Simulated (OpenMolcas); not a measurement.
# LiH (SMILES [LiH]) at 6 levels

Aim: a comparison of 6 runs (B2PLYP/6-31G**, B3LYP/6-31G**, PBE/6-31G**, UB3LYP/6-31G**, MP2/6-31G**, ACPF/6-31G**) of LiH. 

The results are computed with OpenMolcas 26.06.

1 further run of the same task is left out (set aside as unsound or not needed).

**1. The system as given**

The species is LiH (2 atoms), meant as a singlet with charge 0. As SMILES, `[LiH]`. The Li1–H2 distance was set to 1.995 Å, away from the relaxed value.

Bond lengths: Li1–H2 1.995 Å.

**2. The energy at B2PLYP/6-31G(d,p) (spherical functions) (run 1)**

Contents of mol.inp:

```
* HLi Kohn-Sham DFT

&GATEWAY
 BasLib=$CurrDir
 Coord
 2
 angstrom
 Li       0.000000       0.000000      -0.398900
 H        0.000000       0.000000       1.595700
 Basis=6-31Gss
 Group=NoSym

&SEWARD
 GridInput
 Grid=UltraFine
 End of Grid

&SCF
 KSDFT=B2PLYP_SCF
 Thresholds=1e-10 1e-07 1e-07 1e-05
 PrOrbitals=1 1

&MBPT2
 Frozen=0
```

The basis set 6-31G** is read from a file made from the Basis Set Exchange's data (not shown).

Started as:

```
$ export MOLCAS_MEM=1860
$ pymolcas mol.inp > mol.log
```

The log of the run:

```text
--- Start Module: gateway ---
[...]
--- Stop Module: gateway /rc=_RC_ALL_IS_WELL_ ---
[...]
      Basis functions           19
[...]
--- Start Module: scf ---
[...]
       Convergence after   9 Iterations
[...]
::    Total KS-DFT energy                              -8.0319409554
[...]
      Total spin, S                                     0.0000000000
[...]
      Total electronic charge=    4.000000
      Total            charge=   -0.000000
[...]
      Dipole Moment (debye):
      Origin of the operator (angstrom)=    0.0000    0.0000   -0.1484
                   X= -2.5196E-16               Y=  7.7903E-17               Z= -6.4678E+00           Total=  6.4678E+00
      Quadrupole Moment (debye*angstrom):
[...]
--- Stop Module: scf /rc=_RC_ALL_IS_WELL_ ---
[...]
--- Start Module: mbpt2 ---
[...]
 ###    WARNING: MP2 implementation intended for RHF references only         ###
 ###############################################################################
MBPT2 WARNING: Reference function according to RunFile:KS-DFT
I'll assume you know what you're doing and continue
WARNING!
Default frozen orbitals as non valence orbitals is overwritten by user input.
Default values:   1
[...]
       Reference weight ( Cref**2 )         =        0.97530
::    Total MBPT2 energy                               -8.0588558800
[...]
      Total MBPT2 calculations                           0.02      0.03
--- Stop Module: mbpt2 /rc=_RC_ALL_IS_WELL_ ---
[...]
```

Wall time 2.8 s (1 thread of Arm Neoverse V1, shared host); peak memory 0.37 GiB.

**3. The energy at B3LYP/6-31G(d,p) (spherical functions) (run 2)**

Edit mol.inp of step 2 so:

```diff
@@ -1,3 +1 @@
-* HLi Kohn-Sham DFT
-
 &GATEWAY
@@ -18,7 +16,4 @@
 &SCF
- KSDFT=B2PLYP_SCF
+ KSDFT=B3LYP
  Thresholds=1e-10 1e-07 1e-07 1e-05
  PrOrbitals=1 1
-
-&MBPT2
- Frozen=0
```

The basis set 6-31G** is read from a file made from the Basis Set Exchange's data (not shown).

Started as:

```
$ export MOLCAS_MEM=1860
$ pymolcas mol.inp > mol.log
```

The log of the run:

```text
--- Start Module: gateway ---
[...]
--- Stop Module: gateway /rc=_RC_ALL_IS_WELL_ ---
--- Start Module: seward ---
[...]
      Basis functions           19
--- Stop Module: seward /rc=_RC_ALL_IS_WELL_ ---
--- Start Module: scf ---
[...]
       Convergence after  10 Iterations
[...]
::    Total KS-DFT energy                              -8.0710093598
[...]
      Total spin, S                                     0.0000000000
[...]
      Total electronic charge=    4.000000
      Total            charge=   -0.000000
[...]
      Dipole Moment (debye):
      Origin of the operator (angstrom)=    0.0000    0.0000   -0.1484
                   X= -8.4883E-16               Y= -1.0572E-16               Z= -6.2402E+00           Total=  6.2402E+00
      Quadrupole Moment (debye*angstrom):
[...]
--- Stop Module: scf /rc=_RC_ALL_IS_WELL_ ---
[...]
```

It took 3.3 s on 1 thread of Arm Neoverse V1, shared host; peak memory 0.37 GiB.

Run 3 isn't shown in full; the table further down has it.

**4. A single-point energy at UB3LYP/6-31G(d,p) (spherical functions) (run 4)**

Contents of mol.inp:

```
* HLi Kohn-Sham DFT

&gateway
  baslib=$CurrDir
  coord
  2
  angstrom
  Li       0.000000       0.000000      -0.398900
  H        0.000000       0.000000       1.595700
  basis=6-31Gss
  group=NoSym

&seward
  gridinput
  Grid=UltraFine
  End of Grid

&scf
  uhf
  ksdft=B3LYP
  thresholds=1e-10 1e-07 1e-07 1e-05
  scramble=0.25
  prorbitals=1 1
```

The basis set 6-31G** is read from a file made from the Basis Set Exchange's data (not shown).

Started as:

```
$ export MOLCAS_MEM=1860
$ pymolcas mol.inp > mol.log
```

The log of the run:

```text
--- Start Module: gateway ---
[...]
--- Stop Module: gateway /rc=_RC_ALL_IS_WELL_ ---
--- Start Module: seward ---
[...]
      Basis functions           19
--- Stop Module: seward /rc=_RC_ALL_IS_WELL_ ---
--- Start Module: scf ---
[...]
       Convergence after  13 Iterations
[...]
::    Total KS-DFT energy                              -8.0710093598
[...]
      Total spin, S                                    -0.0000000000
[...]
      Total electronic charge=    4.000000
      Total            charge=   -0.000000
[...]
      Dipole Moment (debye):
      Origin of the operator (angstrom)=    0.0000    0.0000   -0.1484
                   X=  5.6435E-15               Y= -4.0319E-15               Z= -6.2402E+00           Total=  6.2402E+00
      Quadrupole Moment (debye*angstrom):
[...]
--- Stop Module: scf /rc=_RC_ALL_IS_WELL_ ---
[...]
```

Run time: 4.8 s. Hardware: 1 thread of Arm Neoverse V1, shared host; peak memory 0.37 GiB.

Run 5 isn't shown in full; the table further down has it.

**5. A single-point energy at ACPF/6-31G(d,p) (spherical functions) (run 6)**

Contents of mol.input:

```
* HLi ACPF

&GATEWAY
 BasLib=$CurrDir
 Coord
 2
 angstrom
 Li       0.000000       0.000000      -0.398900
 H        0.000000       0.000000       1.595700
 Basis=6-31Gss
 Group=NoSym

&SEWARD

&SCF
 Thresholds=1e-10 1e-07 1e-07 1e-05
 PrOrbitals=1 1

&MOTRA
 Frozen=0

&GUGA
 Electrons=4
 Spin=1
 Inactive=2
 Active=0
 CIAll=1

&CPF
 ACPF
```

The basis set 6-31G** is read from a file made from the Basis Set Exchange's data (not shown).

Started as:

```
$ export MOLCAS_MEM=1860
$ pymolcas mol.input > mol.log
```

The log of the run:

```text
--- Start Module: gateway ---
[...]
--- Stop Module: gateway /rc=_RC_ALL_IS_WELL_ ---
[...]
      Basis functions           19
[...]
       Convergence after   9 Iterations
[...]
::    Total SCF energy                                 -7.9701761068
[...]
      Total spin, S                                     0.0000000000
[...]
      *** WARNING: Default frozen orbitals is overwritten by user input.
      *** Default values:   1
[...]
--- Start Module: guga ---
[...]
--- Stop Module: guga /rc=_RC_ALL_IS_WELL_ ---
--- Start Module: cpf ---
[...]
      Active orbitals                            0       0
[...]
      Spin quantum number                      0.0
[...]
     FINAL ACPF ENERGY          -7.99913085
     FINAL CORRELATION ENERGY   -0.02895474  REFERENCE ENERGY      -7.97017611
[...]
      Title:  ACPF natural orbitals
[...]
      Total electronic charge=    4.000000
      Total            charge=    0.000000
[...]
      Dipole Moment (debye):
      Origin of the operator (angstrom)=    0.0000    0.0000   -0.1484
                   X= -6.6605E-16               Y=  1.3879E-16               Z= -6.0450E+00           Total=  6.0450E+00
      Quadrupole Moment (debye*angstrom):
[...]
--- Stop Module: cpf /rc=_RC_ALL_IS_WELL_ ---
[...]
```

Run time: 1.6 s. Hardware: 1 thread of Arm Neoverse V1, shared host; peak memory 0.37 GiB.

**6. All runs side by side**

| run | level | frozen core orbitals | scramble | energy (Eh) | dipole moment (D) of the reference | HOMO energy (eV) | LUMO energy (eV) | wall time |
| --- | --- | --- | --- | --- | --- | --- | --- | --- |
| 1 | B2PLYP/6-31G** (spherical functions) | 0 | – | -8.039208 | 6.47 | -6.03 | -0.85 | 2.8 s |
| 2 | B3LYP/6-31G** (spherical functions) | – | – | -8.071009 | 6.24 | -5.00 | -1.58 | 3.3 s |
| 3 | PBE/6-31G** (spherical functions) | – | – | -8.030931 | 6.03 | -4.17 | -1.86 | 3 s |
| 4 | UB3LYP/6-31G** (spherical functions) | – | 0.25 | -8.071009 | 6.24 | -5.00 | -1.58 | 4.8 s |
| 5 | MP2/6-31G** (spherical functions) | 0 | – | -7.990621 | 6.75 | -7.55 | 0.00 | 1.6 s |
| 6 | ACPF/6-31G** (spherical functions) | 0 | – | -7.999131 | 6.75 | -7.55 | 0.00 | 1.6 s |

**7. Summary of results**

| quantity | value |
| --- | --- |
| run 6: total energy | -7.99913 Eh |
| run 6: dipole moment (mean-field density) | 6.75 D |
| run 6: HOMO energy (Hartree–Fock orbitals) | -7.55 eV |
| run 6: LUMO energy (Hartree–Fock orbitals) | 0.00 eV |
| run 6: HOMO–LUMO gap (Hartree–Fock orbitals) | 7.55 eV |
| run 6: correlation energy | -29.0 mEh |

What this shows: Over runs 1, 2, 3, 4 the dipole moment (its size) runs from 6.03 D (PBE/6-31G**) to 6.47 D (B2PLYP/6-31G**). A double hybrid's value is that of its SCF part. Over runs 1, 2, 3, 4 the HOMO–LUMO gap runs from 2.31 eV (PBE/6-31G**) to 5.18 eV (B2PLYP/6-31G**). For B2PLYP the log adds the whole second-order term; the table takes 0.27 of it, as the functional is defined. Totals of different functionals can't be ranked against each other. All runs together took 17 s, the longest 4.8 s.
